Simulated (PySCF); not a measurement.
`Clc1cccs1`, C4H3ClS

Cartesian coordinates in Å; atom numbers follow the order of the lines, from 1:
```xyz
9

Cl    3.204    0.458    0.221
C     1.502    0.335    0.091
C     0.759   -0.808   -0.041
C    -0.634   -0.525   -0.121
C    -0.911    0.813   -0.049
S     0.518    1.755    0.120
H     1.202   -1.803   -0.077
H    -1.404   -1.291   -0.228
H    -1.882    1.304   -0.084
```

Theory: quadratic response B3LYP/aug-cc-pVDZ first hyperpolarisability, Taylor convention, gas phase (PySCF 2.14.0). Geometry: PBE0-D3(BJ)/def2-SVP.

Task: Give the tensor of the second harmonic β(−2ω;ω,ω) at 1064 nm in the axes of these coordinates.

Result: In au, Taylor convention; rows are the first index (the induced dipole):
|  | xx | yy | zz | xy | xz | yz |
| --- | --- | --- | --- | --- | --- | --- |
| x | +185.0 | +22.8 | +54.8 | -13.7 | +4.4 | -2.1 |
| y | -6.4 | -5.0 | -14.3 | +20.3 | -1.8 | +3.2 |
| z | +4.9 | +3.4 | +9.0 | -2.3 | +55.5 | -14.5 |

Norm of βᵢ = ⅓ Σⱼ (βᵢⱼⱼ + βⱼᵢⱼ + βⱼⱼᵢ): 263.8 au, hyper-Rayleigh value 98.5 au.

Time and hardware: a run of the PySCF calculation behind this (9 atoms in its input) took 25 s on one thread of Arm Neoverse N1, with a peak memory of 0.63 GiB. The host was shared, so the time is rough.
